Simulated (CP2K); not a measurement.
**C3H5Cl (SMILES C=CCCl) at GFN1-xTB**

What is the energy change on altering one bond length of C3H5Cl at GFN1-xTB? Input form: an ASE script.

Program for the calculation: CP2K 2026.2.

4 further runs of the same task are left out: 4 set aside as unsound or not needed.

## Step 1: The structure to begin with

The species is C3H5Cl (9 atoms), meant as a singlet with charge 0. As SMILES, `C=CCCl`. Geometry: relaxed at GFN2-xTB. This is one conformer, not always the lowest.

Bond lengths: C1–C2 1.321 Å, C2–C3 1.487 Å, C3–Cl4 1.801 Å, C1–H5 1.076 Å, C1–H6 1.078 Å, C2–H7 1.081 Å, C3–H8 1.089 Å, C3–H9 1.091 Å. Some angles: C1–C2–C3 123.7°, C2–C3–Cl4 109.6°, C1–C2–H7 121.0°, C3–C2–H7 115.3°, C2–C1–H5 121.8°, C2–C1–H6 121.8°, C2–C3–H8 112.0°, C2–C3–H9 111.8°, Cl4–C3–H8 106.8°, Cl4–C3–H9 105.9°.

## Step 2: Energy and forces at GFN1-xTB

The input, molecule.xyz:

```xyz
9

C     -0.302220     1.308180    -0.456630
C      0.379950     0.180650    -0.372400
C      0.088520    -0.887550     0.619870
Cl    -0.420340    -2.385870    -0.239580
H     -0.065220     2.061350    -1.187710
H     -1.120090     1.527530     0.209810
H      1.192540    -0.030220    -1.053630
H     -0.728120    -0.614430     1.286390
H      0.974970    -1.159640     1.193890
```

The input, calc.py:

```python
import numpy as np
from ase.io import read
from ase.calculators.cp2k import CP2K

atoms = read("molecule.xyz")
atoms.set_cell([14.3, 16.4, 14.5])
atoms.center()
cp2k_input = """
&FORCE_EVAL
 METHOD QUICKSTEP
 &DFT
  &QS
   METHOD XTB
   EPS_DEFAULT 1.0E-10
   &XTB
    GFN_TYPE 1
    CHECK_ATOMIC_CHARGES F
   &END XTB
  &END QS
  &POISSON
   PERIODIC NONE
   POISSON_SOLVER ANALYTIC
  &END POISSON
  &SCF
   SCF_GUESS ATOMIC
   EPS_SCF 1.0E-06
   MAX_SCF 30
   &OT
    MINIMIZER DIIS
    PRECONDITIONER FULL_SINGLE_INVERSE
   &END OT
   &OUTER_SCF
    EPS_SCF 1.0E-06
    MAX_SCF 5
   &END OUTER_SCF
  &END SCF
  &PRINT
   &MOMENTS
    PERIODIC F
    REFERENCE COM
    MAX_MOMENT 1
   &END MOMENTS
   &MO_CUBES
    NLUMO 1
    NHOMO -1
    WRITE_CUBE F
   &END MO_CUBES
   &HIRSHFELD OFF
   &END HIRSHFELD
  &END PRINT
 &END DFT
 &SUBSYS
 &END SUBSYS
&END FORCE_EVAL
"""
cp2k = CP2K(command="cp2k.psmp -s", label="calc", inp=cp2k_input, basis_set=None, basis_set_file=None, potential_file=None, pseudo_potential=None, xc=None, cutoff=None, max_scf=None, charge=None, uks=False,
            force_eval_method=None, print_level="LOW", poisson_solver=None, stress_tensor=False)
atoms.calc = cp2k
print("E / eV:", round(atoms.get_potential_energy(), 6))
forces = atoms.get_forces()
print(np.array2string(forces, precision=5, suppress_small=True))
print("largest force / (eV/A): %.4f" % np.linalg.norm(forces, axis=1).max())
```

Started as:

```
OMP_NUM_THREADS=1 python calc.py
```

What it wrote:

```text
E / eV: -360.628825
[[-0.02499 -0.02195  0.04004]
 [ 0.07204 -0.07621  0.02727]
 [-0.12871 -0.37016 -0.13653]
 [ 0.05147  0.15091  0.04656]
 [ 0.01944  0.13746 -0.11574]
 [-0.14478  0.08362  0.09214]
 [ 0.13252 -0.0472  -0.10239]
 [ 0.02199  0.05315  0.09683]
 [ 0.00101  0.09038  0.05182]]
largest force / (eV/A): 0.4150
```

calc.out, shortened:

```text
CP2K| version string:                                       CP2K version 2026.2
[...]
 GLOBAL| Method name                                                        CP2K
[...]
 GLOBAL| Run type                                                   ENERGY_FORCE
[...]
 *** WARNING in qs_kind_types.F:2330 :: Information provided in the input ***
 *** file regarding BASIS for KIND <C> will be ignored!                   ***
 *** WARNING in qs_kind_types.F:2330 :: Information provided in the input ***
 *** file regarding BASIS for KIND <Cl> will be ignored!                  ***
 *** WARNING in qs_kind_types.F:2330 :: Information provided in the input ***
 *** file regarding BASIS for KIND <H> will be ignored!                   ***
[...]
                             - Atoms:                                          9
[...]
                             - Spherical basis functions:                     31
[...]
 Number of electrons:                                                         24
[...]
     1 OT DIIS     0.80E-01    0.0     0.02096617       -13.2456240150 -1.32E+01
[...]
    11 OT DIIS     0.80E-01    0.0     0.00000039       -13.2528660561 -5.64E-11
  *** SCF run converged in    11 steps ***
[...]
 TB_DIPOLE| Moment [Debye]          0.48422741       1.38584460       0.68136014
 TB_DIPOLE| Derivative [a.u.]       0.00000000       0.00000000       0.00000000
[...]
 ENERGY| Total FORCE_EVAL ( QS ) energy [hartree]            -13.252866056066880
[...]
```

Run time: 1.7 s. Hardware: 1 thread of Arm Neoverse N1, shared host; peak memory 0.15 GiB.

## Step 3: The distorted shape

The input, molecule.xyz:

```xyz
9

C     -1.114839     1.519058     0.224625
C     -0.432669     0.391528     0.308855
C     -0.724099    -0.676672     1.301125
Cl    -1.232959    -2.174992     0.441675
H     -0.877839     2.272228    -0.506455
H     -1.932709     1.738408     0.891065
H      1.192540    -0.030220    -1.053630
H     -1.540739    -0.403552     1.967645
H      0.162351    -0.948762     1.875145
```

The input, job.py:

```python
import numpy as np
from ase.io import read
from ase.calculators.cp2k import CP2K

atoms = read("molecule.xyz")
atoms.set_cell([15.1, 16.4, 15.0])
atoms.center()
cp2k_input = """
&FORCE_EVAL
  METHOD QS
  &DFT
    CHARGE 0
    MULTIPLICITY 1
    &QS
      METHOD XTB
      EPS_DEFAULT 1.0E-10
      &XTB
        GFN_TYPE 1
        CHECK_ATOMIC_CHARGES F
      &END XTB
    &END QS
    &POISSON
      PERIODIC NONE
      POISSON_SOLVER ANALYTIC
    &END POISSON
    &SCF
      SCF_GUESS ATOMIC
      EPS_SCF 1.0E-06
      MAX_SCF 30
      &OT ON
        MINIMIZER DIIS
        PRECONDITIONER FULL_SINGLE_INVERSE
      &END OT
      &OUTER_SCF
        EPS_SCF 1.0E-06
        MAX_SCF 5
      &END OUTER_SCF
    &END SCF
    # extra output
    &PRINT
      &MOMENTS
        PERIODIC F
        REFERENCE COM
        MAX_MOMENT 1
      &END MOMENTS
      &MO_CUBES
        NLUMO 1
        NHOMO -1
        WRITE_CUBE F
      &END MO_CUBES
      &HIRSHFELD OFF
      &END HIRSHFELD
    &END PRINT
  &END DFT
  &SUBSYS
  &END SUBSYS
&END FORCE_EVAL
"""
calc = CP2K(command="cp2k.psmp -s", label="gas", inp=cp2k_input, basis_set=None, basis_set_file=None, potential_file=None, pseudo_potential=None, xc=None, cutoff=None, max_scf=None, charge=None, uks=False,
            force_eval_method=None, print_level="LOW", poisson_solver=None, stress_tensor=False)
atoms.calc = calc
print("E / eV:", round(atoms.get_potential_energy(), 6))
forces = atoms.get_forces()
print(np.array2string(forces, precision=5, suppress_small=True))
print("largest force / (eV/A): %.4f" % np.linalg.norm(forces, axis=1).max())
```

Started as:

```
OMP_NUM_THREADS=1 python job.py
```

What it wrote:

```text
E / eV: -356.390696
[[ 0.95027 -0.59258 -0.54468]
 [ 1.16908 -0.16254 -0.9692 ]
 [ 0.53899 -0.48335 -0.80685]
 [ 0.01587  0.14539  0.11374]
 [-0.02697  0.17587 -0.08359]
 [-0.1965   0.04404  0.14696]
 [-2.43388  0.62542  2.04551]
 [-0.00335  0.15347  0.03602]
 [-0.01352  0.09428  0.0621 ]]
largest force / (eV/A): 3.2402
```

gas.out, shortened:

```text
CP2K| version string:                                       CP2K version 2026.2
[...]
 GLOBAL| Method name                                                        CP2K
[...]
 GLOBAL| Run type                                                   ENERGY_FORCE
[...]
 *** WARNING in qs_kind_types.F:2330 :: Information provided in the input ***
 *** file regarding BASIS for KIND <C> will be ignored!                   ***
 *** WARNING in qs_kind_types.F:2330 :: Information provided in the input ***
 *** file regarding BASIS for KIND <Cl> will be ignored!                  ***
 *** WARNING in qs_kind_types.F:2330 :: Information provided in the input ***
 *** file regarding BASIS for KIND <H> will be ignored!                   ***
[...]
                             - Atoms:                                          9
[...]
                             - Spherical basis functions:                     31
[...]
 Number of electrons:                                                         24
[...]
     1 OT DIIS     0.80E-01    0.0     0.06646261       -13.0645227196 -1.31E+01
[...]
    15 OT DIIS     0.80E-01    0.0     0.00000061       -13.0971176625 -1.96E-11
  *** SCF run converged in    15 steps ***
[...]
 TB_DIPOLE| Moment [Debye]         -0.10523773       1.43302158       1.15034296
 TB_DIPOLE| Derivative [a.u.]       0.00000000       0.00000000       0.00000000
[...]
 ENERGY| Total FORCE_EVAL ( QS ) energy [hartree]            -13.097117662550454
[...]
```

Run time: 1.7 s. Hardware: 1 thread of Arm Neoverse N1, shared host; peak memory 0.15 GiB.

## Step 4: Summary of results

Level: GFN1-xTB.

| quantity | value |
| --- | --- |
| first shape: total energy | -13.25287 Eh |
| first shape: dipole moment (from atomic charges alone) | 1.62 D |
| first shape: HOMO energy | -12.22 eV |
| first shape: dispersion energy | -7.16 kJ/mol |
| distorted shape: total energy | -13.09712 Eh |
| distorted shape: dipole moment (from atomic charges alone) | 1.84 D |
| distorted shape: HOMO energy | -11.70 eV |
| distorted shape: dispersion energy | -7.63 kJ/mol |
| energy change with the C2–H7 bond stretched from 1.081 to 2.162 Å | 4.238 eV |

**Reading.** One bond (distorted shape) is far stretched, which a spin-restricted single reference describes badly. With the C2–H7 bond stretched from 1.081 to 2.162 Å the energy rises by 4.24 eV (98 kcal/mol). The first shape isn't relaxed at this level, so the change isn't measured from a minimum. A restricted reference can't describe the breaking bond well at this length. The dipole (first shape) comes from point charges on the atoms alone, without atomic dipoles, so it is partial. The dipole (distorted shape) comes from point charges on the atoms alone, without atomic dipoles, so it is partial.
